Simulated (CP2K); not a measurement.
# HNO3 (nitric acid): GFN1-xTB

What is the energy change on altering one bond length of HNO3 (nitric acid) at GFN1-xTB? 

Program for the calculation: CP2K 2026.2.

## (1) Starting point

HNO3 has 5 atoms, charge 0, and is taken as a singlet. SMILES: `O=[N+]([O-])O`. The coordinates come from a GFN2-xTB relaxation. This is one conformer, not always the lowest.

Bond lengths: O1–N2 1.175 Å, N2–O3 1.185 Å, N2–O4 1.391 Å, O4–H5 0.973 Å. Angles: O1–N2–O3 130.4°, O1–N2–O4 114.4°, O3–N2–O4 115.3°, N2–O4–H5 111.0°.

## (2) The energy at GFN1-xTB

The input, run.inp:

```
&FORCE_EVAL
 METHOD QUICKSTEP
 &DFT
  # Quickstep
  &QS
   METHOD XTB
   EPS_DEFAULT 1.0E-10
   &XTB
    GFN_TYPE 1
    CHECK_ATOMIC_CHARGES F
   &END XTB
  &END QS
  &POISSON
   PERIODIC NONE
   POISSON_SOLVER ANALYTIC
  &END POISSON
  # SCF settings
  &SCF
   SCF_GUESS ATOMIC
   EPS_SCF 1.0E-06
   MAX_SCF 50
   &OT
    MINIMIZER DIIS
    PRECONDITIONER FULL_ALL
   &END OT
   &OUTER_SCF
    EPS_SCF 1.0E-06
    MAX_SCF 8
   &END OUTER_SCF
  &END SCF
  &PRINT
   &MOMENTS
    PERIODIC F
    REFERENCE COM
    MAX_MOMENT 1
   &END MOMENTS
   &MO_CUBES
    NLUMO 5
    NHOMO -1
    WRITE_CUBE F
   &END MO_CUBES
   &HIRSHFELD OFF
   &END HIRSHFELD
  &END PRINT
 &END DFT
 # structure
 &SUBSYS
  # vacuum box
  &CELL
   ABC 10.3 10.1 9.5
   PERIODIC NONE
  &END CELL
  &COORD
   O      1.318740    -0.318760     0.748000
   N      0.260500    -0.302640     0.238440
   O     -0.568430    -1.146740     0.163380
   O     -0.063720     0.904390    -0.372480
   H     -0.947090     0.863740    -0.777330
  &END COORD
  &TOPOLOGY
   &CENTER_COORDINATES
   &END CENTER_COORDINATES
  &END TOPOLOGY
 &END SUBSYS
&END FORCE_EVAL

&GLOBAL
 PROJECT run
 RUN_TYPE ENERGY
 PRINT_LEVEL MEDIUM
&END GLOBAL
```

Started as:

```console
$ OMP_NUM_THREADS=1 cp2k.psmp -i run.inp > run.out 2>&1
```

Log:

```text
CP2K| version string:                                       CP2K version 2026.2
[...]
 GLOBAL| Method name                                                        CP2K
[...]
 GLOBAL| Run type                                                         ENERGY
[...]
                             - Atoms:                                          5
[...]
                             - Spherical basis functions:                     18
[...]
 Number of electrons:                                                         24
[...]
     1 OT DIIS     0.15E+00    0.0     0.16421714       -17.4254018155 -1.74E+01
[...]
    10 OT DIIS     0.15E+00    0.0     0.00000074       -17.6839393641 -1.48E-10
  *** SCF run converged in    10 steps ***
[...]
 TB_DIPOLE| Moment [Debye]         -1.86214844       1.37772558      -1.40698535
 TB_DIPOLE| Derivative [a.u.]       0.00000000       0.00000000       0.00000000
[...]
 ENERGY| Total FORCE_EVAL ( QS ) energy [hartree]            -17.683939364094247
[...]
```

It took 0.36 s on 1 thread of Arm Neoverse V2, shared host.

## (3) The distorted shape at the same level

The input, calc.inp:

```
&GLOBAL
  PROJECT_NAME calc
  RUN_TYPE ENERGY
  PRINT_LEVEL MEDIUM
&END GLOBAL

&FORCE_EVAL
  METHOD QUICKSTEP
  &DFT
    &QS
      METHOD XTB
      EPS_DEFAULT 1.0E-10
      &XTB
        GFN_TYPE 1
        CHECK_ATOMIC_CHARGES F
      &END XTB
    &END QS
    &POISSON
      PERIODIC NONE
      POISSON_SOLVER ANALYTIC
    &END POISSON
    &SCF
      SCF_GUESS ATOMIC
      EPS_SCF 1.0E-06
      MAX_SCF 50
      &OT
        MINIMIZER DIIS
        PRECONDITIONER FULL_ALL
      &END OT
      &OUTER_SCF
        EPS_SCF 1.0E-06
        MAX_SCF 8
      &END OUTER_SCF
    &END SCF
    &PRINT
      &MOMENTS
        PERIODIC F
        REFERENCE COM
        MAX_MOMENT 1
      &END MOMENTS
      &MO_CUBES
        NLUMO 5
        NHOMO -1
        WRITE_CUBE F
      &END MO_CUBES
      &HIRSHFELD OFF
      &END HIRSHFELD
    &END PRINT
  &END DFT
  &SUBSYS
    &CELL
      ABC 10.4 10.1 9.6
      PERIODIC NONE
    &END CELL
    &COORD
      O      1.495425    -0.310629     0.828975
      N      0.437185    -0.294509     0.319415
      O     -0.391745    -1.138609     0.244355
      O      0.112965     0.912521    -0.291505
      H     -0.947090     0.863740    -0.777330
    &END COORD
    &TOPOLOGY
      &CENTER_COORDINATES
      &END CENTER_COORDINATES
    &END TOPOLOGY
  &END SUBSYS
&END FORCE_EVAL
```

Started as:

```console
$ OMP_NUM_THREADS=1 cp2k.psmp calc.inp > calc.out
```

Log:

```text
CP2K| version string:                                       CP2K version 2026.2
[...]
 GLOBAL| Method name                                                        CP2K
[...]
 GLOBAL| Run type                                                         ENERGY
[...]
                             - Atoms:                                          5
[...]
                             - Spherical basis functions:                     18
[...]
 Number of electrons:                                                         24
[...]
     1 OT DIIS     0.15E+00    0.0     0.16544869       -17.3950541746 -1.74E+01
[...]
    10 OT DIIS     0.15E+00    0.0     0.00000071       -17.6638280876 -4.63E-10
  *** SCF run converged in    10 steps ***
[...]
 TB_DIPOLE| Moment [Debye]         -2.17553208       1.41638339      -1.57069065
 TB_DIPOLE| Derivative [a.u.]       0.00000000       0.00000000       0.00000000
[...]
 ENERGY| Total FORCE_EVAL ( QS ) energy [hartree]            -17.663828087630076
[...]
```

Run time: 0.32 s. Hardware: 1 thread of Arm Neoverse V2, shared host.

## (4) Results

Level: GFN1-xTB.

```
                                                         quantity         value
                                        first shape: total energy  -17.68394 Eh
           first shape: dipole moment (from atomic charges alone)        2.71 D
                                         first shape: HOMO energy     -15.04 eV
                                   first shape: dispersion energy  -2.10 kJ/mol
                                    distorted shape: total energy  -17.66383 Eh
       distorted shape: dipole moment (from atomic charges alone)        3.03 D
                                     distorted shape: HOMO energy     -14.94 eV
                               distorted shape: dispersion energy  -2.11 kJ/mol
energy change with the O4–H5 bond stretched from 0.973 to 1.167 Å      0.547 eV
```

**Reading.** With the O4–H5 bond stretched from 0.973 to 1.167 Å the energy rises by 0.55 eV (52.8 kJ/mol). The first shape isn't relaxed at this level, so the change isn't measured from a minimum. The dipole (first shape) comes from point charges on the atoms alone, without atomic dipoles, so it is partial. The dipole (distorted shape) comes from point charges on the atoms alone, without atomic dipoles, so it is partial.
